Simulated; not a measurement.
# What each rung costs, and what it gives

The pair of N2 (SMILES N#N, atoms 1–2) and CH2O2 (SMILES OC=O, atoms 3–7), both closed shells, in one local arrangement (a lower one may exist), relaxed at PBE0-D4/def2-TZVP:

```json
{"atom": "N1", "x (Å)": "-0.5281", "y (Å)": "-0.3216", "z (Å)": "-2.1744"}
{"atom": "N2", "x (Å)": "-0.1085", "y (Å)": "-0.4666", "z (Å)": "-3.1683"}
{"atom": "O3", "x (Å)": "-0.8347", "y (Å)": "0.1374", "z (Å)": "0.9530"}
{"atom": "C4", "x (Å)": "0.4375", "y (Å)": "0.1990", "z (Å)": "1.3435"}
{"atom": "O5", "x (Å)": "1.3870", "y (Å)": "0.0966", "z (Å)": "0.6239"}
{"atom": "H6", "x (Å)": "-0.8416", "y (Å)": "-0.0035", "z (Å)": "-0.0079"}
{"atom": "H7", "x (Å)": "0.4884", "y (Å)": "0.3585", "z (Å)": "2.4301"}
```

Interaction energies are counterpoise-corrected; the time is that of the whole pair.

Computed with an electronic-structure code (basis: as named in each row); correlated methods freeze the cores. B3LYP uses VWN-RPA correlation. Extrapolation: Hartree–Fock as exp(−7.88 √X), correlation as X^−2.97.

Times are rough, for one single point on 4 threads of a shared host (Intel Xeon Platinum 8488C).

The estimate by CCSD(T) at an estimated basis limit (MP2 extrapolated from triple and quadruple zeta, plus CCSD(T) − MP2 in triple zeta) is -0.083 eV.

```
   method        basis  time (s)  interaction energy (eV)  method less estimate
       HF       STO-3G   under 1                   -0.037                 0.047
   PBE-D4       STO-3G   under 1                   -0.124                -0.041
    SPW92     def2-SVP   under 1                   -0.159                -0.076
   PBE-D4     def2-SVP   under 1                   -0.108                -0.025
 B3LYP-D4        6-31G   under 1                   -0.135                -0.051
  PBE0-D4     def2-SVP   under 1                   -0.102                -0.018
   PBE-D4  def2-TZVPPD   under 1                   -0.094                -0.011
revPBE-D4  def2-TZVPPD   under 1                   -0.067                 0.016
  BLYP-D4  def2-TZVPPD         1                   -0.075                 0.008
  wB97M-V     def2-SVP         1                   -0.097                -0.014
  CCSD(T)     def2-SVP         1                   -0.066                 0.017
  PBE0-D4  def2-TZVPPD         1                   -0.087                -0.004
 B3LYP-D4  def2-TZVPPD         1                   -0.082                 0.001
 HSE06-D4  def2-TZVPPD         2                   -0.087                -0.004
r2SCAN-D4  def2-TZVPPD         2                   -0.080                 0.003
   B2PLYP  def2-TZVPPD         3                   -0.063                 0.020
   B97M-V  def2-TZVPPD         3                   -0.088                -0.005
  wB97X-V  def2-TZVPPD         3                   -0.082                 0.001
  wB97M-V  def2-TZVPPD         3                   -0.078                 0.005
      MP2  def2-QZVPPD         8                   -0.086                -0.003
  CCSD(T)  def2-TZVPPD        45                   -0.077                 0.007
```

No T1 diagnostic of these runs exceeds 0.017.
